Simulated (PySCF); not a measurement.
Isomers of C5H8.

All values: B3LYP/def2-SVPD (PySCF) at PBE0-D3(BJ)/def2-SVP geometries, gas phase, one conformer each. Core orbitals are frozen in the response; Δα² is half the sum of the squared differences of the principal polarisabilities. Dipoles and anisotropies that the point group forbids are given as zero.

(1) Rank by polarisability anisotropy Δα, highest first.
A. `[CH2:1]=[C:2]=[CH:3][CH2:4][CH3:5]` with C2–C3–C4–C5 -115°
B. 2-pentyne, `CC#CCC`
C. spiropentane, `C1CC12CC2`
D. `[CH:1]1=[CH:2][CH2:3][CH2:4][CH2:5]1` with C1–C2–C3–C4 -13°, C2–C3–C4–C5 20°, C3–C4–C5–C1 -20°, C2–C1–C5–C4 13° (cyclopentene)
E. `[CH2:1]=[CH:2][CH:3]1[CH2:4][CH2:5]1` with C1–C2–C3–C4 -14° (ethenylcyclopropane)

(2) Rank by HOMO energy, highest first.
A. spiropentane, `C12(CC1)CC2`
B. 2-pentyne, `CC#CCC`
C. `[CH:1]1=[CH:2][CH2:3][CH2:4][CH2:5]1` with C1–C2–C3–C4 -13°, C2–C3–C4–C5 20°, C3–C4–C5–C1 -20°, C2–C1–C5–C4 13° (cyclopentene)
D. `[CH2:1]=[C:2]=[CH:3][CH2:4][CH3:5]` with C2–C3–C4–C5 -115°

(3) Rank by HOMO–LUMO gap, lowest first.
A. spiropentane, `C1CC12CC2`
B. 2-pentyne, `CC#CCC`
C. `[CH2:1]=[CH:2][CH:3]1[CH2:4][CH2:5]1` with C1–C2–C3–C4 -14° (ethenylcyclopropane)
D. `CC1=C[C@@H]1C`

## Answers

(1) A (6.84 Å³), B (5.81 Å³), E (2.98 Å³), D (2.70 Å³), C (1.69 Å³).

(2) C (-6.63 eV), B (-6.88 eV), D (-7.03 eV), A (-7.62 eV).

(3) D (6.78 eV), C (6.91 eV), B (7.26 eV), A (8.37 eV).

All values together:

```tsv
SMILES	μ (D)	HOMO (eV)	LUMO (eV)	α (Å³)	Δα (Å³)	ΔSCF removal energy (eV)
CC1=C[C@@H]1C	0.82	-6.62	0.16	8.98	2.57	8.96
C1=CCCC1	0.22	-6.63	0.31	8.61	2.70	8.98
CC#CCC	0.06	-6.88	0.39	9.40	5.81	–
C1CC12CC2	0.00	-7.62	0.75	8.56	1.69	9.89
C=CC1CC1	0.45	-6.92	-0.01	8.89	2.98	9.20
C=C=CCC	0.46	-7.03	-0.01	9.95	6.84	9.32
```

Conformers: `[CH:1]1=[CH:2][CH2:3][CH2:4][CH2:5]1` with C1–C2–C3–C4 -13°, C2–C3–C4–C5 20°, C3–C4–C5–C1 -20°, C2–C1–C5–C4 13°; `[CH2:1]=[CH:2][CH:3]1[CH2:4][CH2:5]1` with C1–C2–C3–C4 -14°; `[CH2:1]=[C:2]=[CH:3][CH2:4][CH3:5]` with C2–C3–C4–C5 -115°.

A dash marks a removal energy that wasn't run or isn't settled.

By how much does the ΔSCF value exceed −ε(HOMO) over the species that have both?

By 2.27 to 2.35 eV, 2.30 eV on average, over 5 species.

Cost: 6 timed runs behind this (TDDFT B3LYP/def2-SVPD; inputs of 13 atoms) took 25 to 65 s of wall time each (median 51 s), on one thread of Arm Neoverse V2 (where recorded). Some hosts were shared, so the times are rough.
